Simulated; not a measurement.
Pulling on the N1–H2 bond in NH (multiplicity 3 held). Energies count from the point at 1.042 Å.


Restricted levels (R-, RO-) in cc, def2 and unpolarised 6-31G sets keep to the state of the molecule at rest. U- levels take the lowest unrestricted solution at each point, which mixes spins at long bonds. Active spaces are followed from rest. Levels need not reach the same state.

Frozen-core correlation.

Codes used: unnamed code (Gaussian orbitals). Each number belongs to the level named beside it.

Energies in kcal/mol.

```csv
R (Å),RO-B3LYP/cc-pVTZ,RO-wB97X-V/cc-pVTZ,U-wB97X-V/cc-pVTZ,U-CCSD(T)/cc-pVTZ,"SC-NEVPT2 on CASSCF(6,5)/cc-pVTZ","FIC-MRCISD+Q on CASSCF(6,5)/cc-pVTZ"
0.834,29.3,29.8,30.0,29.3,30.2,29.2
0.938,5.6,5.7,5.8,5.5,5.9,5.5
1.042,0.0,0.0,0.0,0.0,0.0,0.0
1.146,3.8,4.0,3.9,3.9,3.6,3.9
1.250,12.3,12.9,12.7,12.2,11.7,12.2
1.407,28.6,30.2,29.5,27.7,26.8,27.5
1.563,45.6,48.4,46.8,42.9,41.3,42.2
1.823,71.5,76.9,68.0,62.5,59.6,60.7
2.084,92.9,101.2,77.5,73.1,69.6,70.9
2.396,112.5,124.8,81.8,77.5,74.5,76.0
2.813,130.7,148.4,83.6,78.8,76.4,78.0
3.334,144.4,168.8,84.1,79.0,76.9,78.6
4.168,154.9,188.2,84.2,79.1,77.0,78.7
```

Doubts at one or more of the structures used: a restricted determinant that unrestricted orbitals would lower (RO-B3LYP/cc-pVTZ, RO-wB97X-V/cc-pVTZ); a spin-contaminated determinant (U-wB97X-V/cc-pVTZ, U-CCSD(T)/cc-pVTZ); T1 above 0.05 (U-CCSD(T)/cc-pVTZ).

The program is an electronic-structure code.
